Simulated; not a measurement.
Bond length: PBE against CCSD(T) for 8 species with O–H bonds (Å; each level at its own relaxed geometries; where no basis is named, def2-TZVP; correlated levels with the program's default frozen cores; DFT functionals carry a dispersion term only where D3 is named; B3LYP without a tag has the VWN-RPA local term).

| species | quantity | PBE | B3LYP/6-31G* | CCSD(T) | PBE − CCSD(T) |
|---|---|---|---|---|---|
| [AlH(OH)]+, singlet | mean O–H bond | 0.964 | 0.961 | 0.957 | +0.007 |
| K(OH), singlet | mean O–H bond | 0.966 | 0.965 | 0.959 | +0.007 |
| [HOSi]+, singlet | mean O–H bond | 0.975 | 0.971 | 0.967 | +0.008 |
| methanol, singlet | mean O–H bond | 0.971 | 0.969 | 0.963 | +0.008 |
| SiH(OH), singlet | mean O–H bond | 0.973 | 0.970 | 0.965 | +0.008 |
| [H3OSi]+, singlet | mean O–H bond | 0.978 | 0.975 | 0.970 | +0.008 |
| [GeHO]+, singlet | mean O–H bond | 0.976 | 0.972 | 0.968 | +0.008 |
| [CH3O]+, singlet | mean O–H bond | 0.994 | 0.989 | 0.985 | +0.009 |

Over these rows PBE lies above CCSD(T) in 8 and below it in 0. Mean signed difference +0.008 Å (median +0.008), mean absolute 0.008 Å. Range: +0.007 ([AlH(OH)]+, singlet) to +0.009 ([CH3O]+, singlet); nearest: [AlH(OH)]+, singlet; K(OH), singlet.

CCSD(T) is a level with limits of its own, so these are differences from it and not errors. Atoms up to krypton are treated without relativity. How the rows were picked: each rests on the lowest structure that CCSD(T) found for a species, here main-group singlets alone whose bonds of this kind lie within 0.06 Å of each other, and only if it has the bonds drawn (isomer and cluster sets apart). 17 such values of this class stand on points that pass the checks (modes over 15 cm⁻¹, clear bonding, no singlet with degenerate open orbitals and, where defined, T1 under 0.022 for singlets or 0.03 for open shells and <S²> within 0.1 of the pure value); d metals and atoms beyond krypton are not taken. For 16 of them PBE reaches like points (same bonds, angles within 12°, torsions within 30°, angle sums at three-coordinate atoms within 8°) that pass too; the other 1 are left out, so the spread may be understated. These 8, one a species, are a random draw from those not tabulated elsewhere. Differences are taken before rounding.

SiH(OH), singlet: The log notes that the restricted HF determinant, a minimum among restricted ones, is lowered by spin polarisation, as is common in HF with low-lying triplets, stretched bonds or diradicals.
